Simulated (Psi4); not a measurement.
# SiH4S2 (Si(SH)2H2): wB97X-V/aug-cc-pVDZ

Aim: the vertical ionisation energy of SiH4S2 (Si(SH)2H2) at wB97X-V/aug-cc-pVDZ, from 2 runs. 

The results are computed with Psi4 1.11.

## 1. Starting point

The species is SiH4S2 (7 atoms), meant as a singlet with charge 0. As SMILES, `[H][Si]([H])(S)S`. Geometry: relaxed at GFN2-xTB. This is one conformer, not always the lowest.

Bond lengths: Si1–S2 2.149 Å, Si1–S4 2.149 Å, S2–H3 1.326 Å, S4–H5 1.326 Å, Si1–H6 1.449 Å, Si1–H7 1.449 Å. Angles: S2–Si1–S4 111.0°, Si1–S2–H3 97.0°, S2–Si1–H6 110.7°, S2–Si1–H7 104.1°, S4–Si1–H6 104.1°, S4–Si1–H7 110.7°, Si1–S4–H5 97.0°, H6–Si1–H7 116.4°.

## 2. The energy at wB97X-V/aug-cc-pVDZ

Contents of h4s2si.in:

```
memory 1600 mb

molecule mol {
  0 1
  Si
  S 1 R2
  H 2 R3 1 A3
  S 1 R4 2 A4 3 D4
  H 4 R5 1 A5 2 D5
  H 1 R6 2 A6 3 D6
  H 1 R7 6 A7 4 D7

  R2 = 2.148805
  R3 = 1.32557
  A3 = 97.03197
  R4 = 2.149489
  A4 = 110.99036
  D4 = 47.63104
  R5 = 1.325543
  A5 = 96.99788
  D5 = 47.47251
  R6 = 1.448796
  A6 = 110.72067
  D6 = -67.43805
  R7 = 1.448786
  A7 = 116.38322
  D7 = -122.08976
  units angstrom
  symmetry c1
}

set basis aug-cc-pVDZ
set reference rks
set puream true
set e_convergence 1e-09
set d_convergence 1e-08
set scf_type pk
set dft_radial_points 99
set dft_spherical_points 590

e_tot = energy("wb97x-v")
```

Started as:

```console
psi4 -n 1 h4s2si.in h4s2si.out
```

h4s2si.out:

```text
[...]
  Running in c1 symmetry.
[...]
  Nuclear repulsion =  194.633785514503330
[...]
  Multiplicity = 1
[...]
  Nalpha       = 25
  Nbeta        = 25
[...]
    Number of basis functions: 117
[...]
   @RKS iter   1: -1088.11574000678434   -2.71832e-01   2.38241e-03 DIIS/ADIIS
[...]
   @RKS iter  10: -1088.17005833003350   -2.45564e-11   5.04026e-09 DIIS
[...]
    Orbital Energies [Eh]
    ---------------------
    Doubly Occupied:
       1A    -88.882315     2A    -88.882233     3A    -66.209228
       4A     -8.050434     5A     -8.050341     6A     -6.006381
       7A     -6.006289     8A     -6.002819     9A     -6.002729
      10A     -5.997665    11A     -5.997572    12A     -5.444556
      13A     -3.796220    14A     -3.794813    15A     -3.792818
      16A     -0.888960    17A     -0.858116    18A     -0.664082
      19A     -0.548557    20A     -0.503345    21A     -0.485545
      22A     -0.462870    23A     -0.423341    24A     -0.375357
      25A     -0.357849
[...]
  @RKS Final Energy: -1088.17005833003350
   => Energetics <=
    Nuclear Repulsion Energy =            194.6337855145033302
    One-Electron Energy =               -1891.0987058913958663
    Two-Electron Energy =                 663.3158982440850195
    DFT Exchange-Correlation Energy =     -55.2259457575075245
    Empirical Dispersion Energy =           0.0000000000000000
    VV10 Nonlocal Energy =                  0.2049095602816041
    Total Energy =                      -1088.1700583300334984
[...]
 Multipole Moments:
 ------------------------------------------------------------------------------------
     Multipole            Electronic (a.u.)      Nuclear  (a.u.)        Total (a.u.)
 ------------------------------------------------------------------------------------
 L = 1.  Multiply by 2.5417464519 to convert [e a0] to [Debye]
 Dipole X            :         -0.4209963            0.4566310            0.0356347
 Dipole Y            :         -0.3818881            0.4134886            0.0316004
 Dipole Z            :          0.3909648           -0.4215405           -0.0305757
 Magnitude           :                                                    0.0565976
[...]
```

Wall time 77 s (1 thread of AMD EPYC 9R45 (Zen 5), shared host); peak memory 0.96 GiB.

## 3. The doublet cation, same level

Contents of run.py:

```python
import psi4

psi4.set_memory('1600 MB')
psi4.set_num_threads(1)
psi4.set_output_file('output.dat', False)

molecule = psi4.geometry("""
1 2
Si    -0.583400     0.014250    -0.409250
S     -0.603500     0.007430     1.739450
H      0.303320     0.958540     1.913240
S      1.430050    -0.028830    -1.160560
H      1.870060    -1.011260    -0.387070
H     -1.124790     1.256010    -0.923000
H     -1.291740    -1.196140    -0.772830
symmetry c1
no_reorient
no_com
""")

psi4.set_options({
    'basis': 'aug-cc-pVDZ',
    'reference': 'uks',
    'puream': True,
    'e_convergence': 1e-09,
    'd_convergence': 1e-08,
    'scf_type': 'pk',
    'dft_radial_points': 99,
    'dft_spherical_points': 590,
    'maxiter': 200,
})

e_tot, wfn = psi4.energy('WB97X-V', return_wfn=True)
print(f'total energy {e_tot:.8f} hartree = {e_tot * 27.211386:.5f} eV')
for k, v in sorted(psi4.core.scalar_variables().items()):
    print(f'{k:45s} {v:18.10f}')
```

Started as:

```console
python run.py
```

output.dat:

```text
[...]
  Running in c1 symmetry.
[...]
  Nuclear repulsion =  194.633787607452604
[...]
  Multiplicity = 2
[...]
  Nalpha       = 25
  Nbeta        = 24
[...]
    Number of basis functions: 117
[...]
   @UKS iter   1: -1087.77124441790147    7.26641e-02   1.71663e-03 DIIS/ADIIS
[...]
   @UKS iter  20: -1087.81079452280710   -3.27418e-11   6.18484e-09 DIIS
[...]
   @S^2 Observed:                7.664981889E-01
[...]
    Orbital Energies [Eh]
    ---------------------
    Alpha Occupied:
       1A    -89.140500     2A    -89.139403     3A    -66.412537
       4A     -8.305822     5A     -8.304751     6A     -6.262254
       7A     -6.261116     8A     -6.259041     9A     -6.257988
      10A     -6.254451    11A     -6.253391    12A     -5.649480
      13A     -4.001729    14A     -3.999611    15A     -3.996702
      16A     -1.129473    17A     -1.101834    18A     -0.874015
      19A     -0.771222    20A     -0.729299    21A     -0.690765
      22A     -0.689006    23A     -0.649232    24A     -0.615919
      25A     -0.607652
    Alpha Virtual:
[...]
  @UKS Final Energy: -1087.81079452280710
   => Energetics <=
    Nuclear Repulsion Energy =            194.6337876074526037
    One-Electron Energy =               -1879.5281878997570857
    Two-Electron Energy =                 651.9549924544560326
    DFT Exchange-Correlation Energy =     -55.0737843814533150
    Empirical Dispersion Energy =           0.0000000000000000
    VV10 Nonlocal Energy =                  0.2023976964947822
    Total Energy =                      -1087.8107945228071003
[...]
 Multipole Moments:
 ------------------------------------------------------------------------------------
     Multipole            Electronic (a.u.)      Nuclear  (a.u.)        Total (a.u.)
 ------------------------------------------------------------------------------------
 L = 1.  Multiply by 2.5417464519 to convert [e a0] to [Debye]
 Dipole X            :         -8.7841082            9.0972361            0.3131279
 Dipole Y            :          0.2477902           -0.2565303           -0.0087401
 Dipole Z            :         -6.1500819            6.3553001            0.2052182
 Magnitude           :                                                    0.3744863
[...]
```

On the terminal:

```text
total energy -1087.81079452 hartree = -29600.83942 eV
CURRENT ENERGY                                  -1087.8107945228
CURRENT REFERENCE ENERGY                        -1087.8107945228
DD SOLVATION ENERGY                                 0.0000000000
DFT FUNCTIONAL TOTAL ENERGY                     -1087.8107945228
DFT TOTAL ENERGY                                -1087.8107945228
DFT VV10 ENERGY                                     0.2023976965
DFT XC ENERGY                                     -55.0737843815
GRID ELECTRONS ALPHA                               24.9999995484
GRID ELECTRONS BETA                                23.9999995079
GRID ELECTRONS TOTAL                               48.9999990563
NUCLEAR REPULSION ENERGY                          194.6337876075
ONE-ELECTRON ENERGY                             -1879.5281878998
PCM POLARIZATION ENERGY                             0.0000000000
PE ENERGY                                           0.0000000000
SCF ITERATION ENERGY                            -1087.8107945228
SCF ITERATIONS                                     20.0000000000
SCF TOTAL ENERGY                                -1087.8107945228
TWO-ELECTRON ENERGY                               651.9549924545
XC GRID RADIAL POINTS                              99.0000000000
XC GRID SPHERICAL POINTS                          590.0000000000
XC GRID TOTAL POINTS                           394008.0000000000
```

It took 2.5 min on 1 thread of AMD EPYC 9R45 (Zen 5), shared host; peak memory 0.96 GiB.

## 4. What came out

Level: wB97X-V/aug-cc-pVDZ.

| quantity | value |
| --- | --- |
| singlet SiH4S2: total energy | -1088.17006 Eh |
| singlet SiH4S2: dipole moment | 0.14 D |
| singlet SiH4S2: HOMO energy | -9.74 eV |
| singlet SiH4S2: LUMO energy | 0.90 eV |
| singlet SiH4S2: HOMO–LUMO gap | 10.64 eV |
| doublet cation: total energy | -1087.81079 Eh |
| doublet cation: HOMO energy (highest over α and β) | -15.02 eV |
| doublet cation: LUMO energy (lowest over α and β) | -9.82 eV |
| doublet cation: ⟨S²⟩ | 0.766 |
| vertical ionisation energy (to the doublet cation) | 9.776 eV |

**Reading.** The vertical ionisation energy comes to 9.78 eV (943 kJ/mol). The negative HOMO energy of the first species, 9.74 eV, lies 0.04 eV below that difference.
